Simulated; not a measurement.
C4H4Cl2, SMILES C=C=CC(Cl)Cl, harmonic frequencies at the relaxed geometry

Run with the DFT code, driven from Python.

`c4h4cl2.xyz`
```text
10

C     2.05600   -0.17880    0.68410
C     0.90190   -0.28810    0.10150
C    -0.25400   -0.40260   -0.48660
C    -1.45600    0.43440   -0.19290
Cl   -2.78620   -0.60540    0.36500
Cl   -1.94580    1.31210   -1.65980
H     2.28460   -0.75410    1.57440
H     2.82230    0.47280    0.27890
H    -0.36350   -1.16450   -1.25360
H    -1.25950    1.17400    0.58900
```

`freq_c4h4cl2.py`
```python
"""Vibrations and zero-point energy of C4H4Cl2."""

import argparse
import warnings

import dft as az
from ase import Atoms
from ase.thermochemistry import IdealGasThermo
import numpy as np

parser = argparse.ArgumentParser(description="Vibrations and zero-point energy of C4H4Cl2.")
parser.add_argument("--basis-set", required=True, help="Gaussian basis set")
parser.add_argument("--xc", required=True, help="exchange-correlation functional")
parser.add_argument("--vdw", required=True, help="dispersion correction")
args = parser.parse_args()

warnings.simplefilter("ignore", az.DeckWarning)

molecule = az.Crystal.molecule_from_extxyz("c4h4cl2.xyz")

calc = (
    molecule.calculation()
    .basis(gaussian=args.basis_set)  # atom-centred Gaussian functions
    .functional(args.xc, dispersion=args.vdw)
)
symbols = [site.symbol for site in molecule.cartesian_sites]
start = np.array([site.position_ang for site in molecule.cartesian_sites], dtype=float)
data = calc.relax(force_tolerance=0.003, max_steps=100).run(threads=1, backend="cpu").report
end = np.array(data["positions_ang"])

print("final positions (A) and the move of each atom")
for symbol, xyz, old in zip(symbols, end, start):
    print(f"{symbol:2s} {xyz[0]:10.5f} {xyz[1]:10.5f} {xyz[2]:10.5f}   {np.linalg.norm(xyz - old):7.4f}")

# frequencies need a stationary point, so they are taken at the relaxed geometry
minimum = az.Crystal.molecule()
for symbol, place in zip(symbols, end):
    minimum = minimum.atom(symbol, place.tolist())
vibrating = (
    minimum.calculation()
    .basis(gaussian=args.basis_set)
    .functional(args.xc, dispersion=args.vdw)
    .phonons(temperatures=(298.15, 498.15, 100))
)
vib = vibrating.run(threads=1, backend="cpu").report["vibrations"]
sums = vib["harmonic_sums"]
modes = [m["omega_inv_cm"] for m in sums["modes_at_gamma"] if m["rigid_motion"] == "no"]
print("frequencies (1/cm):", " ".join(f"{w:.0f}" for w in modes))
print("imaginary modes:", sum(w < 0 for w in modes), " zero-point energy:", round(sums["zero_point_energy_ev"], 4), "eV")
# rigid rotor and ideal gas, symmetry number taken as one
gas = IdealGasThermo(vib_energies=[w / 8065.544 for w in modes if w > 0], geometry="linear" if len(modes) == 3 * len(symbols) - 5 else "nonlinear",
                     atoms=Atoms(symbols, positions=end), symmetrynumber=1, spin=0.0)
print(f"H(298 K) - E = {gas.get_enthalpy(298.15, verbose=False):.4f} eV")
print(f"S(298 K, 1 bar) = {96485.33 * gas.get_entropy(298.15, 1e5, verbose=False):.1f} J/(mol K) with symmetry number 1")
```

Running `python freq_c4h4cl2.py --basis-set def2-SVP --xc PBE0 --vdw d4` prints:
```text
final positions (A) and the move of each atom
C     2.04146   -0.16485    0.69137    0.0214
C     0.89681   -0.30844    0.07995    0.0301
C    -0.25750   -0.44277   -0.52641    0.0567
C    -1.42977    0.41591   -0.19949    0.0328
Cl   -2.78581   -0.58060    0.39981    0.0427
Cl   -1.94171    1.34559   -1.63629    0.0411
H     2.26809   -0.72198    1.60675    0.0485
H     2.80958    0.51299    0.30378    0.0490
H    -0.40444   -1.19990   -1.30530    0.0748
H    -1.19692    1.14384    0.58581    0.0695
frequencies (1/cm): 58 154 258 264 351 375 504 585 767 776 883 895 985 1058 1150 1217 1219 1354 1469 2100 3151 3175 3189 3246
imaginary modes: 0  zero-point energy: 1.8091 eV
H(298 K) - E = 2.0181 eV
S(298 K, 1 bar) = 351.2 J/(mol K) with symmetry number 1
```

What to keep in mind:
- The frequencies are harmonic and unscaled, in a modest basis.
- The result belongs to the one conformer reached from this start, and soft torsions count as harmonic oscillators.
- The entropy takes a symmetry number of 1; a symmetric molecule's is lower by R ln(sigma).
- Finished in 4.9 min on 1 thread of Arm Neoverse V1, on a shared host, peak memory 0.38 GiB.
